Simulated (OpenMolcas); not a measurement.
# Si2H6O (disiloxane): levels of theory compared

Aim: a comparison of 3 runs (TM/ANO-R0, TM/ANO-R1, TM/ANO-R2) of Si2H6O (disiloxane). 

Program for the calculation: OpenMolcas 26.06.

2 further runs of the same task are left out: 2 set aside as unsound or not needed.

## Step 1: Starting point

The species is Si2H6O (9 atoms), meant as a singlet with charge 0. As SMILES, `[SiH3]O[SiH3]`. The coordinates come from a GFN2-xTB relaxation.

Bond lengths: Si1–O2 1.617 Å, O2–Si3 1.617 Å, Si1–H4 1.462 Å, Si1–H5 1.460 Å, Si1–H6 1.462 Å, Si3–H7 1.461 Å, Si3–H8 1.462 Å, Si3–H9 1.462 Å. Some angles: Si1–O2–Si3 168.9°, O2–Si1–H4 107.3°, O2–Si1–H5 105.4°, O2–Si1–H6 107.5°, O2–Si3–H7 105.3°, O2–Si3–H8 107.4°, O2–Si3–H9 107.4°, H4–Si1–H5 112.4°, H4–Si1–H6 111.6°, H5–Si1–H6 112.3°.

## Step 2: The energy at TM/ANO-R0 (sfX2C) (run 1)

job.inp

```
>>> EXPORT MOLCAS_PRINT=2

&gateway
  coord
  9
  bohr
  Si    -1.43120298     2.03130441    -1.75332569
  O      0.26040426     0.05100371    -0.15437173
  Si     1.45132856    -2.02841312     1.74225190
  H     -3.39920156     0.58014592    -3.03941660
  H      0.31643464     3.22606485    -3.52190148
  H     -2.50691068     3.83928098     0.03715202
  H      4.13441840    -2.14315730     1.10329770
  H      0.15197177    -4.41889778     1.26498267
  H      1.02275757    -1.13733167     4.32133122
  basis = ANO-R0
  group = NoSym

&seward

&scf
  ksdft = 2
  1.0 MGGA_X_TM
  1.0 MGGA_C_TM
  prorbitals = 1 1
```

Command:

```
export MOLCAS_MEM=1860
pymolcas job.inp > job.log
```

Standard output:

```text
--- Start Module: gateway ---
[...]
--- Stop Module: gateway /rc=_RC_ALL_IS_WELL_ ---
--- Start Module: seward ---
[...]
      Basis functions           29
--- Stop Module: seward /rc=_RC_ALL_IS_WELL_ ---
[...]
--- Start Module: scf ---
[...]
       Convergence after  12 Iterations
[...]
::    Total KS-DFT energy                            -658.1316417170
[...]
      Total spin, S                                     0.0000000000
[...]
      Total electronic charge=   42.000000
      Total            charge=   -0.000000
[...]
      Dipole Moment (debye):
      Origin of the operator (angstrom)=    0.0302    0.0057   -0.0177
                   X=  1.9337E-01               Y=  3.6271E-02               Z= -1.1135E-01           Total=  2.2606E-01
      Quadrupole Moment (debye*angstrom):
[...]
--- Stop Module: scf /rc=_RC_ALL_IS_WELL_ ---
[...]
```

Run time: 5.4 s. Hardware: 1 thread of Arm Neoverse V2, shared host; peak memory 0.38 GiB.

## Step 3: The energy at TM/ANO-R1 (sfX2C) (run 2)

job.inp: that of step 2 with these lines changed.

```diff
@@ -1,5 +1,3 @@
->>> EXPORT MOLCAS_PRINT=2
-
-&gateway
-  coord
+&GATEWAY
+  COORD
   9
@@ -15,11 +13,11 @@
   H      1.02275757    -1.13733167     4.32133122
-  basis = ANO-R0
-  group = NoSym
+  BASIS=ANO-R1
+  GROUP=NoSym
 
-&seward
+&SEWARD
 
-&scf
-  ksdft = 2
+&SCF
+  KSDFT=2
   1.0 MGGA_X_TM
   1.0 MGGA_C_TM
-  prorbitals = 1 1
+  PRORBITALS=1 1
```

Command:

```
export MOLCAS_MEM=1860
pymolcas job.inp > job.log
```

Standard output:

```text
--- Start Module: gateway ---
[...]
--- Stop Module: gateway /rc=_RC_ALL_IS_WELL_ ---
--- Start Module: seward ---
[...]
      Basis functions           80
--- Stop Module: seward /rc=_RC_ALL_IS_WELL_ ---
[...]
--- Start Module: scf ---
[...]
       Convergence after  11 Iterations
[...]
::    Total KS-DFT energy                            -658.9682062224
[...]
      Total spin, S                                     0.0000000000
[...]
      Total electronic charge=   42.000000
      Total            charge=   -0.000000
[...]
      Dipole Moment (debye):
      Origin of the operator (angstrom)=    0.0302    0.0057   -0.0177
                   X= -1.3027E-01               Y= -2.8064E-02               Z=  8.0042E-02           Total=  1.5545E-01
      Quadrupole Moment (debye*angstrom):
[...]
--- Stop Module: scf /rc=_RC_ALL_IS_WELL_ ---
[...]
```

Wall time 18 s (1 thread of Arm Neoverse V2, shared host); peak memory 0.49 GiB.

## Step 4: The energy at TM/ANO-R2 (sfX2C, RICD fitting) (run 3)

job.inp

```
&GATEWAY
Coord
9
bohr
Si    -1.43120298     2.03130441    -1.75332569
O      0.26040426     0.05100371    -0.15437173
Si     1.45132856    -2.02841312     1.74225190
H     -3.39920156     0.58014592    -3.03941660
H      0.31643464     3.22606485    -3.52190148
H     -2.50691068     3.83928098     0.03715202
H      4.13441840    -2.14315730     1.10329770
H      0.15197177    -4.41889778     1.26498267
H      1.02275757    -1.13733167     4.32133122
Basis=ANO-R2
Group=NoSym
RICD
&SEWARD
&SCF
KSDFT=2
1.0 MGGA_X_TM
1.0 MGGA_C_TM
PrOrbitals=1 1
```

Command:

```
export MOLCAS_MEM=1860
pymolcas job.inp > job.log
```

Standard output:

```text
--- Start Module: gateway ---
[...]
--- Stop Module: gateway /rc=_RC_ALL_IS_WELL_ ---
[...]
--- Start Module: seward ---
[...]
      Basis functions          195
--- Stop Module: seward /rc=_RC_ALL_IS_WELL_ ---
[...]
--- Start Module: scf ---
[...]
       Convergence after  11 Iterations
[...]
::    Total KS-DFT energy                            -659.0003747567
[...]
      Total spin, S                                     0.0000000000
[...]
      Total electronic charge=   42.000000
      Total            charge=   -0.000000
[...]
      Dipole Moment (debye):
      Origin of the operator (angstrom)=    0.0302    0.0057   -0.0177
                   X= -1.1731E-01               Y= -2.5693E-02               Z=  7.2569E-02           Total=  1.4031E-01
      Quadrupole Moment (debye*angstrom):
[...]
--- Stop Module: scf /rc=_RC_ALL_IS_WELL_ ---
[...]
```

It took 55 s on 1 thread of Arm Neoverse V2, shared host; peak memory 0.43 GiB.

## Step 5: Overview of the runs

```csv
run,level,integral approximation,energy (Eh),dipole moment (D),HOMO energy (eV),LUMO energy (eV),wall time
1,TM/ANO-R0 (sfX2C),none,-658.131642,0.23,-8.21,-2.07,5.4 s
2,TM/ANO-R1 (sfX2C),none,-658.968206,0.16,-7.21,-0.49,18 s
3,"TM/ANO-R2 (sfX2C, RICD fitting)",RICD,-659.000375,0.14,-7.23,-0.69,55 s
```

## Step 6: Results

| quantity | value |
| --- | --- |
| run 3: total energy | -659.00037 Eh |
| run 3: dipole moment | 0.14 D |
| run 3: HOMO energy | -7.23 eV |
| run 3: LUMO energy | -0.69 eV |
| run 3: HOMO–LUMO gap | 6.54 eV |

What this shows: The dipole moment (its size) runs from 0.14 D (TM/ANO-R2) to 0.23 D (TM/ANO-R0). The two dipoles point in opposite directions. The HOMO–LUMO gap runs from 6.14 eV (TM/ANO-R0) to 6.72 eV (TM/ANO-R1). In run 1 the basis is minimal, so the values are rough. All runs together took 79 s, the longest 55 s.
